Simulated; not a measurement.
# Nudged elastic band run: CH9PSi

input.yaml

```yaml
crystal:
  periodic: [false, false, false]
  atoms:
    - { symbol: Si, position_ang: [0.426934, -0.078558, 0.105339] }
    - { symbol: C, position_ang: [0.581258, -0.181602, 1.982597] }
    - { symbol: H, position_ang: [-0.399971, -0.366285, 2.447617] }
    - { symbol: H, position_ang: [1.257959, -1.00035, 2.275726] }
    - { symbol: H, position_ang: [0.983655, 0.75737, 2.394905] }
    - { symbol: H, position_ang: [1.763792, 0.148443, -0.520405] }
    - { symbol: H, position_ang: [-0.472892, 1.046075, -0.289502] }
    - { symbol: H, position_ang: [-0.141547, -1.345136, -0.445352] }
    - { symbol: P, position_ang: [-3.470809, 0.686012, 0.927874] }
    - { symbol: H, position_ang: [-2.801115, -0.565015, 0.757516] }
    - { symbol: H, position_ang: [-4.386851, 0.151718, 1.888615] }
    - { symbol: H, position_ang: [-2.556514, 1.130327, 1.93247] }
basis:
  gaussian: { orbitals: def2-SVP }
hamiltonian:
  xc: b3lyp
  dispersion: d4
neb:
  order_check: false
  images: 9
  f_tol: 0.05
  max_iterations: 60
  final_atoms:
    - { symbol: Si, position_ang: [-0.60947283, 0.06898248, -0.70939217] }
    - { symbol: C, position_ang: [0.04002591, -0.0796524, 3.15658382] }
    - { symbol: H, position_ang: [0.86096283, -0.16763004, 3.88310179] }
    - { symbol: H, position_ang: [0.13371899, -0.87511781, 2.40326903] }
    - { symbol: H, position_ang: [0.09240258, 0.90185317, 2.66422347] }
    - { symbol: H, position_ang: [0.51443246, 0.89862991, -0.18938039] }
    - { symbol: H, position_ang: [-0.66034287, 0.20648915, -2.19431487] }
    - { symbol: H, position_ang: [-0.35258035, -1.36093044, -0.36612814] }
    - { symbol: P, position_ang: [-2.56469778, 0.88907726, 0.12908448] }
    - { symbol: H, position_ang: [-3.34456495, -0.18619414, -0.40081424] }
    - { symbol: H, position_ang: [-2.40270761, 0.26496961, 1.40384661] }
    - { symbol: H, position_ang: [-0.92327738, -0.17747775, 3.67732062] }
  initial_path:
    images:
      - { positions_ang: [[0.426934, -0.078558, 0.105339], [0.581258, -0.181602, 1.982597], [-0.399971, -0.366285, 2.447617], [1.257959, -1.00035, 2.275726], [0.983655, 0.75737, 2.394905], [1.763792, 0.148443, -0.520405], [-0.472892, 1.046075, -0.289502], [-0.141547, -1.345136, -0.445352], [-3.470809, 0.686012, 0.927874], [-2.801115, -0.565015, 0.757516], [-4.386851, 0.151718, 1.888615], [-2.556514, 1.130327, 1.93247]] }
      - { positions_ang: [[0.34053307, -0.06382723, 0.08361002], [0.46607806, -0.14218664, 2.02939282], [-0.51803329, -0.35249135, 2.47702256], [1.16230543, -0.93763823, 2.33856178], [0.83330156, 0.8140431, 2.43124789], [1.68491276, 0.11881288, -0.51553133], [-0.51900171, 1.07228565, -0.33102202], [-0.25056148, -1.31721135, -0.4513432], [-3.2403734, 0.63149132, 0.89945212], [-2.8860813, -0.52845128, 0.61345091], [-3.99318437, 0.13664738, 1.94321219], [-2.29599633, 0.95152473, 1.93934627]] }
      - { positions_ang: [[0.25413214, -0.04909645, 0.06188105], [0.35089813, -0.10277128, 2.07618863], [-0.63609559, -0.33869769, 2.50642811], [1.06665187, -0.87492645, 2.40139756], [0.68294811, 0.8707162, 2.46759079], [1.60603352, 0.08918276, -0.51065767], [-0.56511142, 1.09849629, -0.37254203], [-0.35957596, -1.28928669, -0.4573344], [-3.00993781, 0.57697064, 0.87103024], [-2.9710476, -0.49188755, 0.46938581], [-3.59951774, 0.12157677, 1.99780938], [-2.03547865, 0.77272247, 1.94622254]] }
      - { positions_ang: [[0.1677312, -0.03436568, 0.04015207], [0.23571819, -0.06335592, 2.12298445], [-0.75415788, -0.32490404, 2.53583367], [0.9709983, -0.81221468, 2.46423335], [0.53259467, 0.9273893, 2.50393368], [1.52715428, 0.05955264, -0.505784], [-0.61122113, 1.12470694, -0.41406205], [-0.46859044, -1.26136204, -0.46332561], [-2.77950221, 0.52244996, 0.84260835], [-3.0560139, -0.45532383, 0.32532072], [-3.2058511, 0.10650615, 2.05240657], [-1.77496098, 0.5939202, 1.9530988]] }
      - { positions_ang: [[0.08133027, -0.01963491, 0.01842309], [0.12053825, -0.02394056, 2.16978027], [-0.87222017, -0.31111039, 2.56523922], [0.87534474, -0.74950291, 2.52706913], [0.38224123, 0.9840624, 2.54027657], [1.44827504, 0.02992252, -0.50091033], [-0.65733084, 1.15091758, -0.45558206], [-0.57760493, -1.23343738, -0.46931681], [-2.54906661, 0.46792928, 0.81418647], [-3.1409802, -0.4187601, 0.18125563], [-2.81218447, 0.09143554, 2.10700376], [-1.51444331, 0.41511793, 1.95997507]] }
      - { positions_ang: [[-0.00507066, -0.00490414, -0.00330588], [0.00535832, 0.0154748, 2.21657608], [-0.99028246, -0.29731674, 2.59464478], [0.77969117, -0.68679113, 2.58990491], [0.23188778, 1.0407355, 2.57661946], [1.3693958, 0.0002924, -0.49603667], [-0.70344055, 1.17712823, -0.49710208], [-0.68661941, -1.20551273, -0.47530801], [-2.31863101, 0.4134086, 0.78576459], [-3.2259465, -0.38219638, 0.03719053], [-2.41851784, 0.07636492, 2.16160094], [-1.25392563, 0.23631566, 1.96685134]] }
      - { positions_ang: [[-0.1259511, 0.00987319, -0.14452314], [0.01229184, -0.00355064, 2.40457763], [-0.62003341, -0.2713794, 2.85233618], [0.65049674, -0.72445647, 2.55257773], [0.20399074, 1.01295903, 2.59414026], [1.19840313, 0.1799599, -0.43470541], [-0.69482101, 0.98300041, -0.83654464], [-0.6198116, -1.23659627, -0.45347204], [-2.36784437, 0.50854233, 0.65442857], [-3.24967019, -0.34299593, -0.05041042], [-2.41535579, 0.11408586, 2.01005008], [-1.18779598, 0.15355698, 2.3089452]] }
      - { positions_ang: [[-0.24683153, 0.02465051, -0.28574039], [0.01922536, -0.02257608, 2.59257918], [-0.24978435, -0.24544206, 3.11002758], [0.5213023, -0.7621218, 2.51525056], [0.1760937, 0.98518257, 2.61166107], [1.02741046, 0.3596274, -0.37337416], [-0.68620148, 0.7888726, -1.1759872], [-0.55300378, -1.26767981, -0.43163606], [-2.41705772, 0.60367606, 0.52309254], [-3.27339388, -0.30379548, -0.13801137], [-2.41219375, 0.1518068, 1.85849921], [-1.12166633, 0.0707983, 2.65103905]] }
      - { positions_ang: [[-0.36771196, 0.03942784, -0.42695765], [0.02615887, -0.04160152, 2.78058072], [0.12046471, -0.21950472, 3.36771898], [0.39210786, -0.79978714, 2.47792338], [0.14819666, 0.9574061, 2.62918187], [0.8564178, 0.5392949, -0.3120429], [-0.67758194, 0.59474478, -1.51542976], [-0.48619597, -1.29876335, -0.40980009], [-2.46627107, 0.69880979, 0.39175652], [-3.29711757, -0.26459504, -0.22561233], [-2.4090317, 0.18952774, 1.70694834], [-1.05553668, -0.01196038, 2.99313291]] }
      - { positions_ang: [[-0.48859239, 0.05420516, -0.56817491], [0.03309239, -0.06062696, 2.96858227], [0.49071377, -0.19356738, 3.62541038], [0.26291342, -0.83745248, 2.44059621], [0.12029962, 0.92962964, 2.64670267], [0.68542513, 0.7189624, -0.25071165], [-0.66896241, 0.40061696, -1.85487231], [-0.41938816, -1.3298469, -0.38796412], [-2.51548443, 0.79394353, 0.2604205], [-3.32084126, -0.22539459, -0.31321328], [-2.40586966, 0.22724867, 1.55539748], [-0.98940703, -0.09471907, 3.33522676]] }
      - { positions_ang: [[-0.60947283, 0.06898248, -0.70939217], [0.04002591, -0.0796524, 3.15658382], [0.86096283, -0.16763004, 3.88310179], [0.13371899, -0.87511781, 2.40326903], [0.09240258, 0.90185317, 2.66422347], [0.51443246, 0.89862991, -0.18938039], [-0.66034287, 0.20648915, -2.19431487], [-0.35258035, -1.36093044, -0.36612814], [-2.56469778, 0.88907726, 0.12908448], [-3.34456495, -0.18619414, -0.40081424], [-2.40270761, 0.26496961, 1.40384661], [-0.92327738, -0.17747775, 3.67732062]] }
```

Command:

```bash
$ dft run input.yaml --threads 2 --pin off --max-ram 3072MiB --backend cpu --events-out ev --progress --plain --runs-dir out
```

Output, in part (warnings, iteration lines, the closing report on the highest movable image, with atoms numbered from 0):

```
NEB end point (image 0): max|allowed force component| = 8.861e-3 eV/Å (the criterion of neb.relax_end_points is 1.000e-2)
NEB end point (image 10): max|allowed force component| = 2.894e-2 eV/Å (the criterion of neb.relax_end_points is 1.000e-2)
NEB iter   1: max|band force component| = 7.104e1 eV/Å  barrier→ = 18.0027 eV  barrier← = 18.2561 eV  Δτ_max = 0.2000 Å  (256 SCF iters)
NEB iter   2: max|band force component| = 1.561e1 eV/Å  barrier→ = 5.9197 eV  barrier← = 6.1731 eV  Δτ_max = 0.2000 Å  (239 SCF iters)
NEB iter   3: max|band force component| = 9.928e0 eV/Å  barrier→ = 4.1032 eV  barrier← = 4.3565 eV  Δτ_max = 0.2000 Å  (221 SCF iters)
NEB iter   4: max|band force component| = 5.070e0 eV/Å  barrier→ = 3.9642 eV  barrier← = 4.2175 eV  Δτ_max = 0.2000 Å  (219 SCF iters)
NEB iter   5: max|band force component| = 2.007e0 eV/Å  barrier→ = 3.5458 eV  barrier← = 3.7991 eV  Δτ_max = 0.2000 Å  (221 SCF iters)
NEB iter   6: max|band force component| = 1.553e0 eV/Å  barrier→ = 2.8049 eV  barrier← = 3.0582 eV  Δτ_max = 0.2000 Å  (213 SCF iters)
NEB iter   7: max|band force component| = 3.565e0 eV/Å  barrier→ = 2.6685 eV  barrier← = 2.9218 eV  Δτ_max = 0.1003 Å  (213 SCF iters)
NEB iter   8: max|band force component| = 2.713e0 eV/Å  barrier→ = 2.7072 eV  barrier← = 2.9606 eV  Δτ_max = 0.1007 Å  (208 SCF iters)
NEB iter   9: max|band force component| = 1.105e0 eV/Å  barrier→ = 2.7249 eV  barrier← = 2.9782 eV  Δτ_max = 0.1647 Å  (204 SCF iters)
NEB iter  10: max|band force component| = 1.319e0 eV/Å  barrier→ = 2.6652 eV  barrier← = 2.9186 eV  CI = image 4  Δτ_max = 0.1947 Å  (202 SCF iters)
NEB iter  11: max|band force component| = 1.587e0 eV/Å  barrier→ = 2.5632 eV  barrier← = 2.8165 eV  CI = image 4  Δτ_max = 0.1974 Å  (204 SCF iters)
NEB iter  12: max|band force component| = 1.743e0 eV/Å  barrier→ = 2.5969 eV  barrier← = 2.8502 eV  CI = image 4  Δτ_max = 0.2000 Å  (202 SCF iters)
NEB iter  13: max|band force component| = 1.297e0 eV/Å  barrier→ = 3.2618 eV  barrier← = 3.5151 eV  CI = image 4  Δτ_max = 0.2000 Å  (205 SCF iters)
NEB iter  14: max|band force component| = 7.660e-1 eV/Å  barrier→ = 3.3622 eV  barrier← = 3.6155 eV  CI = image 4  Δτ_max = 0.1983 Å  (207 SCF iters)
NEB iter  15: max|band force component| = 4.364e-1 eV/Å  barrier→ = 3.3083 eV  barrier← = 3.5617 eV  CI = image 4  Δτ_max = 0.1209 Å  (201 SCF iters)
NEB iter  16: max|band force component| = 2.740e-1 eV/Å  barrier→ = 3.2888 eV  barrier← = 3.5421 eV  CI = image 4  Δτ_max = 0.0869 Å  (198 SCF iters)
NEB iter  17: max|band force component| = 2.885e-1 eV/Å  barrier→ = 3.2838 eV  barrier← = 3.5371 eV  CI = image 4  Δτ_max = 0.0430 Å  (198 SCF iters)
NEB iter  18: max|band force component| = 2.259e-1 eV/Å  barrier→ = 3.2787 eV  barrier← = 3.5320 eV  CI = image 4  Δτ_max = 0.0430 Å  (202 SCF iters)
NEB iter  19: max|band force component| = 1.168e-1 eV/Å  barrier→ = 3.2752 eV  barrier← = 3.5286 eV  CI = image 4  Δτ_max = 0.0857 Å  (200 SCF iters)
NEB iter  20: max|band force component| = 1.410e-1 eV/Å  barrier→ = 3.2672 eV  barrier← = 3.5205 eV  CI = image 4  Δτ_max = 0.0429 Å  (195 SCF iters)
NEB iter  21: max|band force component| = 1.167e-1 eV/Å  barrier→ = 3.2634 eV  barrier← = 3.5167 eV  CI = image 4  Δτ_max = 0.0430 Å  (198 SCF iters)
NEB iter  22: max|band force component| = 1.166e-1 eV/Å  barrier→ = 3.2597 eV  barrier← = 3.5130 eV  CI = image 4  Δτ_max = 0.0430 Å  (199 SCF iters)
NEB iter  23: max|band force component| = 9.004e-2 eV/Å  barrier→ = 3.2559 eV  barrier← = 3.5093 eV  CI = image 4  Δτ_max = 0.0431 Å  (194 SCF iters)
NEB iter  24: max|band force component| = 8.797e-2 eV/Å  barrier→ = 3.2524 eV  barrier← = 3.5057 eV  CI = image 4  Δτ_max = 0.0430 Å  (195 SCF iters)
NEB iter  25: max|band force component| = 8.461e-2 eV/Å  barrier→ = 3.2488 eV  barrier← = 3.5022 eV  CI = image 4  Δτ_max = 0.0430 Å  (199 SCF iters)
NEB iter  26: max|band force component| = 8.050e-2 eV/Å  barrier→ = 3.2454 eV  barrier← = 3.4988 eV  CI = image 4  Δτ_max = 0.0429 Å  (197 SCF iters)
NEB iter  27: max|band force component| = 7.699e-2 eV/Å  barrier→ = 3.2421 eV  barrier← = 3.4954 eV  CI = image 4  Δτ_max = 0.0430 Å  (200 SCF iters)
NEB iter  28: max|band force component| = 7.231e-2 eV/Å  barrier→ = 3.2389 eV  barrier← = 3.4922 eV  CI = image 4  Δτ_max = 0.0429 Å  (204 SCF iters)
NEB iter  29: max|band force component| = 6.894e-2 eV/Å  barrier→ = 3.2357 eV  barrier← = 3.4890 eV  CI = image 4  Δτ_max = 0.0429 Å  (200 SCF iters)
NEB iter  30: max|band force component| = 6.365e-2 eV/Å  barrier→ = 3.2327 eV  barrier← = 3.4860 eV  CI = image 4  Δτ_max = 0.0430 Å  (204 SCF iters)
NEB iter  31: max|band force component| = 6.185e-2 eV/Å  barrier→ = 3.2297 eV  barrier← = 3.4831 eV  CI = image 4  Δτ_max = 0.0430 Å  (203 SCF iters)
NEB iter  32: max|band force component| = 5.965e-2 eV/Å  barrier→ = 3.2270 eV  barrier← = 3.4803 eV  CI = image 4  Δτ_max = 0.0429 Å  (203 SCF iters)
NEB iter  33: max|band force component| = 5.700e-2 eV/Å  barrier→ = 3.2244 eV  barrier← = 3.4777 eV  CI = image 4  Δτ_max = 0.0430 Å  (204 SCF iters)
NEB iter  34: max|band force component| = 6.125e-2 eV/Å  barrier→ = 3.2219 eV  barrier← = 3.4753 eV  CI = image 4  Δτ_max = 0.0215 Å  (200 SCF iters)
NEB iter  35: max|band force component| = 5.242e-2 eV/Å  barrier→ = 3.2207 eV  barrier← = 3.4741 eV  CI = image 4  Δτ_max = 0.0215 Å  (203 SCF iters)
NEB iter  36: max|band force component| = 4.800e-2 eV/Å  barrier→ = 3.2196 eV  barrier← = 3.4729 eV  CI = image 4  Δτ_max = 0.0000 Å  (418 SCF iters)
Total energy: -18341.97160695 eV, -674.0550239205 hartree
Atom 0 at    -0.305124    -0.003169     0.142734 Å, force     0.001833    -0.000384    -0.023833 eV/Å
Atom 1 at     0.199076     0.133039     2.301570 Å, force    -0.024132     0.042308    -0.045238 eV/Å
Atom 2 at    -0.423729     0.225143     3.208604 Å, force     0.002425     0.005182     0.004152 eV/Å
Atom 3 at     0.711962    -0.838296     2.312789 Å, force    -0.007128    -0.001479     0.004027 eV/Å
Atom 4 at     0.907694     0.970264     2.253361 Å, force     0.004220    -0.003706     0.002864 eV/Å
Atom 5 at     1.195588    -0.112642     0.000957 Å, force     0.007641    -0.010764    -0.001030 eV/Å
Atom 6 at    -0.630395     1.203091    -0.665534 Å, force     0.007020    -0.003760     0.021633 eV/Å
Atom 7 at    -0.810160    -1.339227    -0.253260 Å, force    -0.000342    -0.008326    -0.009402 eV/Å
Atom 8 at    -2.864672     0.502020     1.151418 Å, force    -0.003985    -0.026084     0.008840 eV/Å
Atom 9 at    -3.135150     0.204018    -0.219717 Å, force     0.002127     0.013063     0.003253 eV/Å
Atom 10 at    -3.094974    -0.851629     1.568153 Å, force    -0.001760     0.008880    -0.012919 eV/Å
Atom 11 at    -0.966216     0.290386     1.656325 Å, force     0.012081    -0.014931     0.047653 eV/Å
Dipole moment:     0.565446    -0.166326     0.136853 e Å
```

The run converged. Beside the main top the profile has a ripple of under 15 meV (maxima at images 4, 8), which may be a very shallow well or noise. A structure lower than the first end lies on the path between it and the top, so the climb from that side starts below the end, which may itself be a saddle point or a shallow side well. Neighbouring images differ by up to 2.9 eV, so the band resolves the path poorly. A vibrational analysis at the climbing image gives one clearly imaginary mode, 1411i cm⁻¹: a first-order saddle point. The orbitals stay closed-shell, which can raise the energy where a bond breaks towards radicals; this wasn't checked here.

Final band (atoms are numbered from 1 in the order of the input):

```json
{"image": "0", "path coordinate (Å)": "0.00", "energy (eV)": "0.00", "Si1–C2 (Å)": "1.89", "P9–H12 (Å)": "1.43", "Si1–P9 (Å)": "4.06"}
{"image": "1", "path coordinate (Å)": "1.38", "energy (eV)": "-0.01", "Si1–C2 (Å)": "1.89", "P9–H12 (Å)": "1.43", "Si1–P9 (Å)": "4.26"}
{"image": "2", "path coordinate (Å)": "2.76", "energy (eV)": "0.00", "Si1–C2 (Å)": "1.89", "P9–H12 (Å)": "1.43", "Si1–P9 (Å)": "4.20"}
{"image": "3", "path coordinate (Å)": "4.13", "energy (eV)": "0.27", "Si1–C2 (Å)": "1.91", "P9–H12 (Å)": "1.43", "Si1–P9 (Å)": "3.55"}
{"image": "4", "path coordinate (Å)": "5.51", "energy (eV)": "3.22", "Si1–C2 (Å)": "2.22", "P9–H12 (Å)": "1.98", "Si1–P9 (Å)": "2.80"}
{"image": "5", "path coordinate (Å)": "6.72", "energy (eV)": "0.84", "Si1–C2 (Å)": "2.93", "P9–H12 (Å)": "2.23", "Si1–P9 (Å)": "2.37"}
{"image": "6", "path coordinate (Å)": "7.94", "energy (eV)": "-0.15", "Si1–C2 (Å)": "3.60", "P9–H12 (Å)": "2.54", "Si1–P9 (Å)": "2.29"}
{"image": "7", "path coordinate (Å)": "9.15", "energy (eV)": "-0.25", "Si1–C2 (Å)": "4.10", "P9–H12 (Å)": "3.14", "Si1–P9 (Å)": "2.28"}
{"image": "8", "path coordinate (Å)": "10.37", "energy (eV)": "-0.24", "Si1–C2 (Å)": "3.94", "P9–H12 (Å)": "3.49", "Si1–P9 (Å)": "2.28"}
{"image": "9", "path coordinate (Å)": "11.58", "energy (eV)": "-0.25", "Si1–C2 (Å)": "3.85", "P9–H12 (Å)": "3.78", "Si1–P9 (Å)": "2.28"}
{"image": "10", "path coordinate (Å)": "12.80", "energy (eV)": "-0.25", "Si1–C2 (Å)": "3.92", "P9–H12 (Å)": "4.05", "Si1–P9 (Å)": "2.28"}
```

Run time: 8 min on 2 threads of Arm Neoverse V2 (shared host), peak memory 0.21 GiB.
